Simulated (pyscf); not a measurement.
**Four-centre exchange: `[PH3]` + `[GaH3]` → `[PH2][GaH2]` + `[H][H]`**

Gas phase, singlet surface, charge 0. Bonds broken: P1–H2, Ga5–H6. Bonds formed: P1–Ga5, H2–H6. Structures and frequencies: ωB97X-D3(BJ)/def2-SVP in PySCF.

Transition state (Å):

```xyz
8

P     -1.6808    -0.7054     0.6912
H     -0.8051     0.8209     0.5038
H     -0.8081    -1.8015     0.4636
H     -2.5240    -0.9267    -0.4291
Ga    -0.1633     0.4703    -1.0736
H     -0.1813     1.6789     0.1459
H      1.2122    -0.2367    -1.0121
H     -1.0981     0.9417    -2.2138
```

One imaginary mode, 1353i cm⁻¹; descent along it reached the two sides named, in the forms told below.

```tsv
bond	change	reactant side (Å)	saddle	product side
P1–H2	breaks	1.428	1.770	3.2
Ga5–H6	breaks	1.570	1.717	2.491
P1–Ga5	forms	3.3	2.6	2.307
H2–H6	forms	2.515	1.120	0.764
```

Electronic energies relative to the separated reactants (eV):

| level | barrier | reaction energy | reverse barrier |
|---|---|---|---|
| ωB97X-D3(BJ)/def2-TZVP | 0.93 | -0.44 | 1.36 |
| PBE/def2-TZVP | 0.67 | -0.38 | 1.05 |
| r²SCAN/def2-TZVP | 0.71 | -0.39 | 1.10 |
| B3LYP-D3(BJ)/def2-TZVP | 0.96 | -0.32 | 1.28 |
| PBE0-D3(BJ)/def2-TZVP | 0.76 | -0.37 | 1.12 |
| M06-2X/def2-TZVP | 0.96 | -0.39 | 1.35 |
| ωB97M-D3(BJ)/def2-TZVP | 1.08 | -0.25 | 1.33 |
| HF/def2-TZVP | 1.90 | -0.04 | 1.95 |

With ωB97M-D3(BJ)/def2-TZVP energies and thermal terms (ideal gas, 1 atm, RRHO with modes under 100 cm⁻¹ raised to 100, one conformer, R ln 2 for chiral ones without a mode under 150 cm⁻¹), in eV:

```
T (K)   ΔH‡   ΔG‡     ΔH     ΔG
-----  ----  ----  -----  -----
298    1.07  1.46  -0.28  -0.26
600    1.09  1.86  -0.23  -0.25
900    1.12  2.24  -0.19  -0.27
1200   1.15  2.60  -0.16  -0.31
```

On the reactant side the descent ends in a complex, 0.21 eV under the separated species and 1.13 eV under the saddle at ωB97X-D3(BJ)/def2-TZVP. At the saddle there is also a short Ga–H contact that neither side keeps. This is the saddle that the search found; another between the same sides may lie lower. Elements up to Kr have no core potential and no relativistic terms here.
